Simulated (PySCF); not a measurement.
# One shape, several levels: C3H3NO (oxazole)

Wanted: a comparison of 5 runs (HF/6-31G, B3LYP/6-31G*, B3LYP/pcseg-1, B3LYP/6-31+G*, PBE0/cc-pVTZ) of C3H3NO (oxazole). Input form: a Python script.

The calculation is run with PySCF 2.14.0.

**1. The structure to begin with**

C3H3NO has 8 atoms, charge 0, and is taken as a singlet. SMILES: `c1cocn1`. The shape is that of a PBE0-D4/def2-TZVP optimisation.

Bond lengths: C1–C2 1.348 Å, C2–O3 1.358 Å, O3–C4 1.344 Å, C1–N5 1.382 Å, C4–N5 1.285 Å, C1–H6 1.078 Å, C2–H7 1.076 Å, C4–H8 1.079 Å. Some angles: C1–C2–O3 107.9°, C2–C1–N5 109.0°, C2–O3–C4 104.3°, O3–C4–N5 114.7°, C1–N5–C4 104.2°, C1–C2–H7 135.2°, O3–C2–H7 117.0°, C2–C1–H6 129.0°, N5–C1–H6 122.1°, O3–C4–H8 116.9°.

**2. Energy and forces at HF/6-31G (run 1)**

Contents of calc.py:

```python
from pyscf import gto

mol = gto.M(
    atom='''
C     -0.116974     1.756689     0.747576
C      1.896151     0.370953     0.026645
O      1.027255    -1.872719    -0.868518
C     -1.497041    -1.709257    -0.633436
N     -2.294316     0.383425     0.307647
H     -0.163083     3.629975     1.546174
H      3.910032     0.652333     0.013795
H     -2.587413    -3.319493    -1.245518
''',
    basis='6-31g',
    verbose=4,
    max_memory=1860,
    unit='bohr',
)

myscf = mol.RHF()
myscf.conv_tol = 1e-10
myscf.kernel()
if not myscf.converged:
    myscf = myscf.newton().run(myscf.mo_coeff, myscf.mo_occ)

e_final = myscf.e_tot
print('E(%s) = %.9f' % ('HF', e_final))
grad = myscf.nuc_grad_method().kernel()
myscf.analyze()
```

Launch:

```bash
OMP_NUM_THREADS=1 python calc.py
```

Log:

```text
PySCF version 2.14.0

[... 88 lines left out ...]
MO #1   energy= -20.6606761060701  occ= 2
[... 9 lines left out ...]
MO #11  energy= -0.764099984176181 occ= 2
[... 9 lines left out ...]
MO #21  energy= 0.260739687714291  occ= 0
[... 9 lines left out ...]
MO #31  energy= 0.787758030961989  occ= 0
[... 9 lines left out ...]
MO #41  energy= 1.10030193330406   occ= 0
[... 9 lines left out ...]
MO #51  energy= 2.17050509958737   occ= 0
[... 62 lines left out ...]
Dipole moment(X, Y, Z, Debye):  1.64571,  0.14059, -0.04871
```

It took 7.5 s on 1 thread of Intel Xeon at 2.50GHz (Skylake/Cascade Lake), shared host; peak memory 0.13 GiB.

**3. Energy and forces at B3LYP/6-31G(d) (Cartesian functions) (run 2)**

Contents of calc.py:

```python
from pyscf import gto, dft

mol = gto.M(
    atom=[
    ('C', (-0.061900, 0.929600, 0.395600)),
    ('C', (1.003400, 0.196300, 0.014100)),
    ('O', (0.543600, -0.991000, -0.459600)),
    ('C', (-0.792200, -0.904500, -0.335200)),
    ('N', (-1.214100, 0.202900, 0.162800)),
    ('H', (-0.086300, 1.920900, 0.818200)),
    ('H', (2.069100, 0.345200, 0.007300)),
    ('H', (-1.369200, -1.756600, -0.659100)),
],
    charge=0,
    max_memory=1860,
    cart=True,
    verbose=4,
    spin=0,
    basis='6-31g*',
)

ks = dft.RKS(mol, xc='b3lyp')
ks.grids.level = 5
ks.conv_tol = 1e-10
ks.kernel()
if not ks.converged:
    ks = ks.newton().run(ks.mo_coeff, ks.mo_occ)

e_tot = ks.e_tot
print(f'total energy: {e_tot:.8f} hartree')
grad = ks.nuc_grad_method().kernel()
ks.analyze()
```

Launch:

```bash
OMP_NUM_THREADS=1 python calc.py
```

Log:

```text
PySCF version 2.14.0

[... 104 lines left out ...]
MO #1   energy= -19.2328932998316  occ= 2
[... 15 lines left out ...]
MO #17  energy= -0.289839710712176 occ= 2
[... 15 lines left out ...]
MO #33  energy= 0.605998625843679  occ= 0
[... 15 lines left out ...]
MO #49  energy= 1.32256049024063   occ= 0
[... 15 lines left out ...]
MO #65  energy= 2.26588581865068   occ= 0
[... 15 lines left out ...]
MO #81  energy= 4.34732140880141   occ= 0
[... 92 lines left out ...]
Dipole moment(X, Y, Z, Debye):  1.52312, -0.19626, -0.18357
```

Wall time 51 s (1 thread of Intel Xeon at 2.50GHz (Skylake/Cascade Lake), shared host); peak memory 0.82 GiB.

Runs 3 to 4 aren't shown in full; the table further down has their settings and results.

**4. Energy and gradient at PBE0/cc-pVTZ (run 5)**

Contents of mol.xyz:

```xyz
8
C3H3NO
C     -0.061900     0.929600     0.395600
C      1.003400     0.196300     0.014100
O      0.543600    -0.991000    -0.459600
C     -0.792200    -0.904500    -0.335200
N     -1.214100     0.202900     0.162800
H     -0.086300     1.920900     0.818200
H      2.069100     0.345200     0.007300
H     -1.369200    -1.756600    -0.659100
```

Contents of job.py:

```python
from pyscf import gto, dft

system = gto.M(
    atom='mol.xyz',
    spin=0,
    max_memory=1860,
    charge=0,
    verbose=4,
    basis='cc-pvtz',
)

mf = dft.RKS(system)
mf.xc = 'pbe0'
mf.conv_tol = 1e-10
mf.grids.level = 5
mf.kernel()
if not mf.converged:
    mf = mf.newton().run(mf.mo_coeff, mf.mo_occ)

energy = mf.e_tot
print('E = %.10f Eh' % energy)
grad = mf.nuc_grad_method().kernel()
mf.analyze()
```

Launch:

```bash
OMP_NUM_THREADS=1 python job.py
```

Log:

```text
PySCF version 2.14.0

[... 123 lines left out ...]
MO #22  energy= 0.0877444458020648 occ= 0
[... 33 lines left out ...]
MO #56  energy= 0.95440784382275   occ= 0
[... 33 lines left out ...]
MO #90  energy= 2.293591122033     occ= 0
[... 33 lines left out ...]
MO #124 energy= 3.40878615206276   occ= 0
[... 33 lines left out ...]
MO #158 energy= 4.87388339344272   occ= 0
[... 33 lines left out ...]
MO #192 energy= 13.9328585949725   occ= 0
[... 203 lines left out ...]
Dipole moment(X, Y, Z, Debye):  1.50859, -0.25201, -0.20627
```

It took 4.5 min on 1 thread of Intel Xeon at 2.50GHz (Skylake/Cascade Lake), shared host; peak memory 2.9 GiB.

**5. All runs side by side**

| run | level | Cartesian functions | integration grid | energy (Eh) | dipole moment (D) | HOMO energy (eV) | LUMO energy (eV) | wall time |
| --- | --- | --- | --- | --- | --- | --- | --- | --- |
| 1 | HF/6-31G | no | – | -244.499878 | 1.65 | -9.87 | 3.87 | 7.5 s |
| 2 | B3LYP/6-31G* (Cartesian functions) | yes | 5 | -246.069334 | 1.55 | -6.86 | 0.09 | 51 s |
| 3 | B3LYP/pcseg-1 | no | 5 | -246.027918 | 1.58 | -7.24 | -0.37 | 62 s |
| 4 | B3LYP/6-31+G* (spherical functions) | no | 5 | -246.076170 | 1.62 | -7.19 | -0.44 | 68 s |
| 5 | PBE0/cc-pVTZ | no | 5 | -245.881686 | 1.54 | -7.32 | -0.05 | 4.5 min |

**6. Outcome**

| quantity | value |
| --- | --- |
| run 5: total energy | -245.88169 Eh |
| run 5: dipole moment | 1.54 D |
| run 5: HOMO energy | -7.32 eV |
| run 5: LUMO energy | -0.05 eV |
| run 5: HOMO–LUMO gap | 7.27 eV |
| run 5: largest force on an atom | 0.053 eV/Å |

What this shows: The dipole moment (its size) runs from 1.54 D (PBE0/cc-pVTZ) to 1.65 D (HF/6-31G). The two ends differ in method and basis. The HOMO–LUMO gap runs from 6.75 eV (B3LYP/6-31+G*) to 13.75 eV (HF/6-31G). Totals of different functionals can't be ranked against each other. All runs together took 7.6 min, the longest 4.5 min.
